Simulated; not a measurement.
## Relaxing Mo2N

Computed with DFT PBE, scalar-relativistic, plane waves, PAW. Cutoff 420 eV, Γ-centred k mesh, Gaussian smearing, no spin polarisation in the final step.

Mo2N was placed on the marcasite structure type (Pnnm, No. 58), with N in place of Fe, Mo in place of S, at a guessed volume.

```
Mo N
1.0
     4.19819    0.00000    0.00000
     0.00000    5.12385    0.00000
     0.00000    0.00000    3.19865
Mo N
4 2
Cartesian
  0.8413 1.9404 0.0000
  3.3569 3.1835 0.0000
  2.9404 0.6215 1.5993
  1.2578 4.5023 1.5993
  0.0000 0.0000 0.0000
  2.0991 2.5619 1.5993
```

Cell and atoms relax at zero pressure; the relaxation can't lower the symmetry of the start. After a coarse first stage the cell is made exact in the group found at 0.06 Å.

Formation energies are uncorrected and refer to the elements' standard structures at the same level (N₂ as a molecule).

What does it relax into?

It keeps Pnnm (No. 58). The result has the CaCl2 structure. Conventional cell: a = 4.840 Å, b = 5.184 Å, c = 2.931 Å. Around Mo lie 3 N at 2.04–2.14 Å; around N lie 6 Mo at 2.04–2.14 Å.

```cif
data_structure
_symmetry_space_group_name_H-M 'Pnnm'
_symmetry_Int_Tables_number 58
_cell_length_a 4.8398
_cell_length_b 5.1841
_cell_length_c 2.9312
_cell_angle_alpha 90.000
_cell_angle_beta 90.000
_cell_angle_gamma 90.000
_cell_volume 73.54
loop_
_atom_site_label
_atom_site_type_symbol
_atom_site_symmetry_multiplicity
_atom_site_Wyckoff_symbol
_atom_site_fract_x
_atom_site_fract_y
_atom_site_fract_z
_atom_site_occupancy
Mo1 Mo 4 g 0.23776 0.32380 0.00000 1
N1 N 2 a 0.00000 0.00000 0.00000 1
```

What are its volume, energy, density and gap?

The volume per atom is 12.26 Å³ and the density is 9.30 g/cm³. The energy over the elements is -0.27 eV/atom and the gap on the 8×8×12 mesh is 0 eV (a metal).

The final run used a 8×8×12 mesh on its 6-atom cell and 0.10 eV smearing. For metals, differences of a few meV/atom aren't resolved. A structure relaxed within its symmetry needn't be a true minimum. The steps took of the order of 3 core-minutes in all.